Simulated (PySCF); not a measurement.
# A workflow on H3PO (SMILES O=[PH3]), part 2 of 4

PySCF 2.14.0. The steps go on from the part before.

**3. The harmonic vibrations at HF/CRENBL (density fitting with aug-cc-pvtz-jkfit, core potential) (run 2)**

Contents of input.py:

```python
from pyscf import gto, symm
from pyscf.hessian import thermo

mol = gto.M(
    atom=[
    ('O', (-1.066648, -0.326390, 0.400112)),
    ('P', (0.494615, 0.150120, -0.185733)),
    ('H', (1.301605, 0.734774, 0.789894)),
    ('H', (-0.009806, -1.223042, -0.188846)),
    ('H', (0.440099, 1.056034, -1.244630)),
],
    max_memory=1860,
    spin=0,
    basis='crenbl',
    ecp={'O': 'crenbl', 'P': 'crenbl'},
    charge=0,
    verbose=4,
)

mf = mol.RHF()
mf = mf.density_fit(auxbasis='aug-cc-pvtz-jkfit')
mf.kernel()

e_final = mf.e_tot
print('E = %.10f Eh' % e_final)
hess = mf.Hessian().kernel()
modes = thermo.harmonic_analysis(mol, hess)
thermo.dump_normal_mode(mol, modes)
symm.geom.TOLERANCE = 1e-3  # for the symmetry number
th = thermo.thermo(mf, modes['freq_au'], 200, 101325)
thermo.dump_thermo(mol, th)
```

Command:

```sh
$ OMP_NUM_THREADS=1 python input.py
```

Standard output:

```text
PySCF version 2.14.0

[INPUT] num. atoms = 5
[INPUT] num. electrons = 14
[INPUT] charge = 0
[INPUT] spin (= nelec alpha-beta = 2S) = 0
[INPUT] symmetry False subgroup None
[INPUT] Mole.unit = angstrom
[INPUT] Symbol           X                Y                Z      unit          X                Y                Z       unit  Magmom
[INPUT]  1 O     -1.066648000000  -0.326390000000   0.400112000000 AA   -2.015672591315  -0.616787709797   0.756102099152 Bohr   0.0
[INPUT]  2 P      0.494615000000   0.150120000000  -0.185733000000 AA    0.934686887102   0.283685685820  -0.350984502294 Bohr   0.0
[INPUT]  3 H      1.301605000000   0.734774000000   0.789894000000 AA    2.459676972365   1.388521623451   1.492683327437 Bohr   0.0
[INPUT]  4 H     -0.009806000000  -1.223042000000  -0.188846000000 AA   -0.018530654377  -2.311214418840  -0.356867219720 Bohr   0.0
[INPUT]  5 H      0.440099000000   1.056034000000  -1.244630000000 AA    0.831666577695   1.995615038229  -2.352009826417 Bohr   0.0

nuclear repulsion = 19.9368431806071
number of shells = 28
number of NR pGTOs = 44
number of NR cGTOs = 44
basis = crenbl
ecp = {'O': 'crenbl', 'P': 'crenbl'}

******** <class 'pyscf.df.df_jk.DFRHF'> ********
method = DFRHF
initial guess = minao
damping factor = 0
level_shift factor = 0
DIIS = <class 'pyscf.scf.diis.CDIIS'>
diis_start_cycle = 1
diis_space = 8
diis_damp = 0
SCF conv_tol = 1e-09
SCF conv_tol_grad = None
SCF max_cycles = 50
direct_scf = False
Set gradient conv threshold to 3.16228e-05
Initial guess from minao.
******** <class 'pyscf.df.df.DF'> ********
auxbasis = aug-cc-pvtz-jkfit
init E= -10.4105753352776
  HOMO = -0.310346244369094  LUMO = -0.0383874819032872  gap/eV = 7.40037
cycle= 1 E= -23.3616025739746  delta_E=  -13  |g|= 0.982  |ddm|= 3.08
  HOMO = -0.190044314569466  LUMO = 0.0536340002474229  gap/eV = 6.63082
cycle= 2 E= -23.3171595036521  delta_E= 0.0444  |g|= 1.09  |ddm|= 2.34
  HOMO = -0.36523917956172  LUMO = 0.0485461583151949  gap/eV = 11.25967
cycle= 3 E= -23.5812066039518  delta_E= -0.264  |g|= 0.0949  |ddm|= 1.52
  HOMO = -0.350335606342334  LUMO = 0.0733450370310913  gap/eV = 11.52894
cycle= 4 E= -23.5845057379387  delta_E= -0.0033  |g|= 0.024  |ddm|= 0.118
  HOMO = -0.35548718597214  LUMO = 0.0719921623086572  gap/eV = 11.63231
cycle= 5 E= -23.585097581785  delta_E= -0.000592  |g|= 0.0118  |ddm|= 0.0685
  HOMO = -0.354933183439154  LUMO = 0.0734402141174351  gap/eV = 11.65663
cycle= 6 E= -23.5852707774917  delta_E= -0.000173  |g|= 0.00372  |ddm|= 0.0525
  HOMO = -0.355131186669938  LUMO = 0.0735382536716949  gap/eV = 11.66469
cycle= 7 E= -23.5852943800585  delta_E= -2.36e-05  |g|= 0.00115  |ddm|= 0.0277
  HOMO = -0.355014747708552  LUMO = 0.0736570986743315  gap/eV = 11.66476
cycle= 8 E= -23.5852964775158  delta_E= -2.1e-06  |g|= 0.000358  |ddm|= 0.00868
  HOMO = -0.35504905439766  LUMO = 0.0736447022007274  gap/eV = 11.66535
cycle= 9 E= -23.5852966377108  delta_E= -1.6e-07  |g|= 9.46e-05  |ddm|= 0.00251
  HOMO = -0.355031096398402  LUMO = 0.0736527123766013  gap/eV = 11.66508
cycle= 10 E= -23.5852966514529  delta_E= -1.37e-08  |g|= 4.84e-05  |ddm|= 0.000412
  HOMO = -0.355027246827811  LUMO = 0.0736542777404225  gap/eV = 11.66502
cycle= 11 E= -23.5852966561816  delta_E= -4.73e-09  |g|= 2.52e-05  |ddm|= 0.000249
  HOMO = -0.355017824802485  LUMO = 0.0736579164423392  gap/eV = 11.66486
cycle= 12 E= -23.5852966578399  delta_E= -1.66e-09  |g|= 3.96e-06  |ddm|= 0.000232
  HOMO = -0.355016168751285  LUMO = 0.0736581755389367  gap/eV = 11.66482
cycle= 13 E= -23.5852966578676  delta_E= -2.78e-11  |g|= 6.56e-07  |ddm|= 3.25e-05
  HOMO = -0.355016268591236  LUMO = 0.073658080167424  gap/eV = 11.66482
Extra cycle  E= -23.5852966578681  delta_E= -4.41e-13  |g|= 3.05e-07  |ddm|= 2.49e-06
converged SCF energy = -23.5852966578681
E = -23.5852966579 Eh
Mode                                 0                   1                   2
Irrep
Freq [cm^-1]                    -2074.8434            668.8865            704.7162
Reduced mass [au]                   1.0580              7.9295              1.0778
Force const [Dyne/A]               -2.6835              2.0903              0.3154
Char temp [K]                       0.0000            962.3787           1013.9296
Normal mode                   x     y     z       x     y     z       x     y     z
       0   O                -0.02  0.03  0.01   -0.18 -0.07  0.06   -0.00  0.00 -0.01
       1   P                -0.02 -0.01  0.01    0.08  0.04 -0.03    0.02 -0.01  0.04
       2   H                 0.11 -0.11 -0.06    0.15 -0.10 -0.02    0.13  0.35 -0.26
       3   H                 0.86 -0.10 -0.38   -0.01  0.10  0.02   -0.27  0.10 -0.65
       4   H                 0.11 -0.10 -0.07    0.10 -0.09 -0.12   -0.32 -0.28 -0.18
Mode                                 3                   4                   5
Irrep
Freq [cm^-1]                      796.8104            826.6717           1187.0321
Reduced mass [au]                   1.0852              1.2343              1.0447
Force const [Dyne/A]                0.4060              0.4970              0.8673
Char temp [K]                    1146.4327           1189.3965           1707.8749
Normal mode                   x     y     z       x     y     z       x     y     z
       0   O                 0.02 -0.01  0.05   -0.04  0.04  0.02   -0.03 -0.01  0.01
       1   P                -0.01  0.00 -0.02    0.05 -0.03 -0.03   -0.00 -0.02 -0.00
       2   H                -0.51  0.10  0.33   -0.50  0.26  0.25    0.12  0.54 -0.41
       3   H                -0.16  0.06 -0.37    0.18 -0.02 -0.08    0.02 -0.06 -0.02
       4   H                 0.58 -0.12 -0.16   -0.50  0.26  0.25    0.43  0.42  0.33
Mode                                 6                   7                   8
Irrep
Freq [cm^-1]                     2336.3955           2623.7132           2637.8795
Reduced mass [au]                   1.0305              1.0370              1.0490
Force const [Dyne/A]                3.3143              4.2061              4.3006
Char temp [K]                    3361.5529           3774.9391           3795.3214
Normal mode                   x     y     z       x     y     z       x     y     z
       0   O                -0.01  0.01  0.01    0.00  0.00  0.00   -0.00  0.00 -0.00
       1   P                 0.01  0.02 -0.00    0.01  0.03 -0.00    0.01 -0.01  0.03
       2   H                 0.08  0.03  0.13   -0.40 -0.27 -0.48   -0.40 -0.29 -0.48
       3   H                -0.14 -0.94 -0.09   -0.04 -0.19 -0.01   -0.00  0.00 -0.00
       4   H                -0.03  0.08 -0.13    0.03 -0.43  0.53   -0.03  0.45 -0.52
temperature 200.0000 [K]
pressure 101325.00 [Pa]
Rotational constants [GHz] 108.37089 13.80603 13.67115
Symmetry number 1
Zero-point energy (ZPE) 0.02684 [Eh]   70472.637 [J/mol]
                           tot       elec      trans        rot        vib
Entropy [J/mol/K]       230.217      0.000    149.235     79.918      1.064
Cv [J/mol/K]             29.677      0.000     12.472     12.472      4.734
Cp [J/mol/K]             37.992      0.000     20.786     12.472      4.734
Internal energy [J/mol]                      2494.338   2494.338  70651.240
Internal energy [Eh]   -23.55649  -23.58530
Enthalpy [J/mol]                             4157.230   2494.338  70651.240
Enthalpy [Eh]          -23.55585
Gibbs free energy [J/mol]                  -25689.784 -13489.267  70438.501
Gibbs free energy [Eh] -23.57339
```

Run time: 6.9 s. Hardware: 1 thread of Arm Neoverse V1, shared host; peak memory 0.24 GiB.

(Continued in part 3 of 4.)
